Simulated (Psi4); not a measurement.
**C3H3NS (thiazole) at CAM-B3LYP/6-31G(d) (spherical functions)**

Aim: the vertical singlet–triplet gap of C3H3NS (thiazole) at CAM-B3LYP/6-31G* (spherical functions), from 2 runs. 

The results are computed with Psi4 1.11.

1 further run of the same task is left out (set aside as unsound or not needed).

## 1. The molecule

C3H3NS: 8 atoms, total charge 0, spin state singlet. As SMILES, `c1cscn1`. Geometry: relaxed at PBE0-D4/def2-TZVP.

Bond lengths: C1–C2 1.361 Å, C2–S3 1.704 Å, S3–C4 1.716 Å, C1–N5 1.363 Å, C4–N5 1.296 Å, C1–H6 1.082 Å, C2–H7 1.079 Å, C4–H8 1.082 Å. Some angles: C1–C2–S3 109.5°, C2–C1–N5 115.8°, C2–S3–C4 89.4°, S3–C4–N5 115.0°, C1–N5–C4 110.4°, C1–C2–H7 128.7°, S3–C2–H7 121.8°, C2–C1–H6 124.8°, N5–C1–H6 119.4°, S3–C4–H8 121.0°.

## 2. Energy and gradient at CAM-B3LYP/6-31G(d) (spherical functions)

Input file calc.in:

```
memory 1600 MB

molecule {
  C     -0.315900     0.794600     0.466600
  C      0.996500     0.480400     0.288700
  S      1.117900    -0.982000    -0.578300
  C     -0.594400    -1.067400    -0.640100
  N     -1.212700    -0.085900    -0.061700
  H     -0.675700     1.673200     0.985500
  H      1.870300     1.021500     0.615600
  H     -1.093800    -1.891400    -1.132100
  symmetry c1
}

set basis 6-31G*
set puream true
set e_convergence 1e-09
set d_convergence 1e-08
set scf_type pk
set dft_radial_points 99
set dft_spherical_points 590

gradient("cam-b3lyp")
print_variables()
```

The run is started by

```bash
$ psi4 -i calc.in -o calc.out -n 1
```

calc.out:

```text
[...]
  Running in c1 symmetry.
[...]
  Nuclear repulsion =  206.486931293216486
[...]
  Multiplicity = 1
[...]
  Nalpha       = 22
  Nbeta        = 22
[...]
    Number of basis functions: 80
[...]
   @RKS iter   1:  -568.76180085036685   -6.13277e-03   7.13674e-03 DIIS/ADIIS
[...]
   @RKS iter  13:  -568.93940122761046   -6.25278e-12   6.62135e-09 DIIS
[...]
    Orbital Energies [Eh]
    ---------------------
    Doubly Occupied:
       1A    -88.972626     2A    -14.406313     3A    -10.317142
       4A    -10.287858     5A    -10.286748     6A     -8.051115
       7A     -6.014984     8A     -6.011218     9A     -6.008556
      10A     -1.053556    11A     -0.887800    12A     -0.825389
      13A     -0.668994    14A     -0.647045    15A     -0.583264
      16A     -0.495975    17A     -0.484710    18A     -0.482910
      19A     -0.430592    20A     -0.344049    21A     -0.336366
      22A     -0.307898
[...]
  @RKS Final Energy:  -568.93940122761046
   => Energetics <=
    Nuclear Repulsion Energy =            206.4869312932164860
    One-Electron Energy =               -1189.3789111537685130
    Two-Electron Energy =                 451.2612645393865023
    DFT Exchange-Correlation Energy =     -37.3086859064449214
    Empirical Dispersion Energy =           0.0000000000000000
    VV10 Nonlocal Energy =                  0.0000000000000000
    Total Energy =                       -568.9394012276104604
[...]
 Multipole Moments:
 ------------------------------------------------------------------------------------
     Multipole            Electronic (a.u.)      Nuclear  (a.u.)        Total (a.u.)
 ------------------------------------------------------------------------------------
 L = 1.  Multiply by 2.5417464519 to convert [e a0] to [Debye]
 Dipole X            :          1.1322750           -0.5362918            0.5959833
 Dipole Y            :         -1.7094070            1.7049247           -0.0044824
 Dipole Z            :         -1.0071317            1.0084070            0.0012753
 Magnitude           :                                                    0.5960015
[...]
  -Total Gradient:
     Atom            X                  Y                   Z
    ------   -----------------  -----------------  -----------------
       1       -0.004487045859    -0.004233437829    -0.002533014919
       2        0.001044298040    -0.006118285771    -0.003628672725
       3       -0.009281093743     0.007875980453     0.004609395816
       4        0.005816930398     0.000359833943     0.000240576360
       5        0.006222448497     0.003111647815     0.001888516865
       6        0.000548974979    -0.000668600519    -0.000399124203
       7       -0.000610263682    -0.000907664085    -0.000535655720
       8        0.000753764513     0.000577233821     0.000356073854
[...]
```

Run time: 28 s. Hardware: 1 thread of Intel Xeon Platinum 8488C (Sapphire Rapids), shared host; peak memory 0.8 GiB.

## 3. The triplet: a single-point energy at UCAM-B3LYP/6-31G(d) (spherical functions)

Input file c3h3ns.in:

```
memory 1600 MB

molecule molecule1 {
  0 3
  C
  C 1 1.361163
  S 2 1.704418 1 109.4639
  C 3 1.715542 2 89.42383 1 -0.00079
  N 4 1.296219 3 114.98198 2 0.00024
  H 1 1.081966 2 124.80292 3 -179.99337
  H 2 1.078508 1 128.73673 6 0.01365
  H 4 1.081869 5 124.01832 1 179.98931
  units angstrom
  symmetry c1
  no_reorient
  no_com
}

set {
  basis 6-31G*
  reference uks
  puream true
  e_convergence 1e-09
  d_convergence 1e-08
  scf_type pk
  dft_radial_points 99
  dft_spherical_points 590
  maxiter 200
}

result, w = energy('cam-b3lyp', return_wfn=True)
oeprop(w, 'WIBERG_LOWDIN_INDICES', 'MAYER_INDICES', 'DIPOLE')
```

The run is started by

```bash
$ psi4 -i c3h3ns.in -o c3h3ns.out -n 1
```

c3h3ns.out:

```text
[...]
  Running in c1 symmetry.
[...]
  Nuclear repulsion =  206.486917231565343
[...]
  Multiplicity = 3
[...]
  Nalpha       = 23
  Nbeta        = 21
[...]
    Number of basis functions: 80
[...]
   @UKS iter   1:  -568.59709815380961    1.58569e-01   7.34200e-03 DIIS/ADIIS
[...]
   @UKS iter  20:  -568.79374567665025   -3.63798e-12   6.38346e-09 DIIS
[...]
   @S^2 Observed:                2.025971759E+00
[...]
    Orbital Energies [Eh]
    ---------------------
    Alpha Occupied:
       1A    -88.951267     2A    -14.406083     3A    -10.318227
       4A    -10.308600     5A    -10.292662     6A     -8.031428
       7A     -5.995589     8A     -5.991488     9A     -5.988950
      10A     -1.065735    11A     -0.893187    12A     -0.849527
      13A     -0.682628    14A     -0.659088    15A     -0.594243
      16A     -0.513640    17A     -0.505237    18A     -0.485785
      19A     -0.433820    20A     -0.370779    21A     -0.355014
      22A     -0.336151    23A     -0.159676
    Alpha Virtual:
      24A      0.072350    25A      0.078922    26A      0.147512
[...]
  @UKS Final Energy:  -568.79374567665025
   => Energetics <=
    Nuclear Repulsion Energy =            206.4869172315653429
    One-Electron Energy =               -1189.2766839372034156
    Two-Electron Energy =                 451.3460044226985133
    DFT Exchange-Correlation Energy =     -37.3499833937106231
    Empirical Dispersion Energy =           0.0000000000000000
    VV10 Nonlocal Energy =                  0.0000000000000000
    Total Energy =                       -568.7937456766502464
[...]
 Multipole Moments:
 ------------------------------------------------------------------------------------
     Multipole            Electronic (a.u.)      Nuclear  (a.u.)        Total (a.u.)
 ------------------------------------------------------------------------------------
 L = 1.  Multiply by 2.5417464519 to convert [e a0] to [Debye]
 Dipole X            :          0.0001041           -0.0001672           -0.0000631
 Dipole Y            :         -1.2987206            1.7676560            0.4689354
 Dipole Z            :          1.3510511           -1.0424265            0.3086246
 Magnitude           :                                                    0.5613819
[...]
```

Wall time 40 s (1 thread of Intel Xeon Platinum 8488C (Sapphire Rapids), shared host); peak memory 0.8 GiB.

## 4. What came out

Level: CAM-B3LYP/6-31G* (spherical functions).

```
                                        quantity          value
                           singlet: total energy  -568.93940 Eh
                          singlet: dipole moment         1.51 D
                            singlet: HOMO energy       -8.38 eV
                            singlet: LUMO energy        0.71 eV
                          singlet: HOMO–LUMO gap        9.09 eV
               singlet: largest force on an atom     0.669 eV/Å
                           triplet: total energy  -568.79375 Eh
                          triplet: dipole moment         1.43 D
     triplet: HOMO energy (highest over α and β)       -4.35 eV
      triplet: LUMO energy (lowest over α and β)       -3.17 eV
                                   triplet: ⟨S²⟩          2.026
vertical energy of the triplet above the singlet       3.963 eV
```

In words: At this shape the triplet lies 3.96 eV (382 kJ/mol) above the singlet. The largest force (singlet) is 0.67 eV/Å: the shape isn't a stationary point for this species at this level.
